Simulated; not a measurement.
Job for the program: U-r2SCAN/cc-pVTZ on C2H3N (SMILES CC#N), a point of a bond scan (R = 1.745 Å).

Input:
```yaml
crystal:
  periodic: [false, false, false]
  atoms:
    - {symbol: C, position_ang: [-1.17369403, 0.01011984, -0.01999254]}
    - {symbol: C, position_ang: [0.57126699, -0.00492559, 0.00973088]}
    - {symbol: N, position_ang: [1.72040562, -0.01483371, 0.02930514]}
    - {symbol: H, position_ang: [-1.54391131, -0.74150014, -0.71755971]}
    - {symbol: H, position_ang: [-1.56810199, -0.20775440, 0.97276452]}
    - {symbol: H, position_ang: [-1.53551495, 0.98932653, -0.33437015]}
basis:
  gaussian:
    orbitals: cc-pVTZ
hamiltonian:
  xc: {name: r2SCAN}
magnetization: {spin_polarized: true, initial_magnetization: 0}
```

Program output:

```
WARN dft: RAYON_NUM_THREADS=1 ignored (pool sized by the plan → 1); use --threads N
Functional definition: r2SCAN
integrals: 0.03 GiB planned
683 factors; their error is unknown
mean field: 0.45 GiB planned
mean field evaluation 1: about -3604.5230 eV, gradient 3.9e1 eV
mean field evaluation 2: about -3592.6386 eV, gradient 6.2e1 eV
mean field evaluation 4: about -3610.5833 eV, gradient 2.9e0 eV
mean field evaluation 8: about -3610.6134 eV, gradient 2.0e-1 eV
mean field evaluation 16: about -3610.6135 eV, gradient 1.2e-5 eV
mean field -3610.61350800 eV, -132.6875990572 hartree, gradient 1.2e-5 eV, S^2 0.000000; 0 other end points of the search recorded, 0 dependent functions left out
reference -3610.61351664 eV, -132.6875993749 hartree; 11, 11 occupied and 121, 121 virtual orbitals, 683 factors
Total energy: -3610.61351664 eV, -132.6875993749 hartree
```

Self-consistency was reached.

Cost: very roughly 2.8 core-seconds.
